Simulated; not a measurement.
Atom: fluorine atom, F, net charge 0, doublet state.

Basis-set convergence of Hartree-Fock and MP2 correlation energies (hartree) with the program. Cores are frozen in the correlated levels unless marked. UHF or UKS for open shells. Spin-orbit coupling is left out. No relativistic terms.

| basis | functions | E(HF) | E(corr, MP2) |
|---|---|---|---|
| def2-SVPD | 23 | -99.28960 | -0.14613 |
| def2-TZVPPD | 40 | -99.41212 | -0.19931 |
| def2-QZVPPD | 66 | -99.41593 | -0.22051 |

Extrapolating the two largest sets (X = 3 and 4) as X^-3: E(corr) = (64·(-0.22051) - 27·(-0.19931))/37 = -0.2360 Eh, an estimate of the basis-set limit. The largest set recovers 93.4 % of it, the smallest 61.9 %.
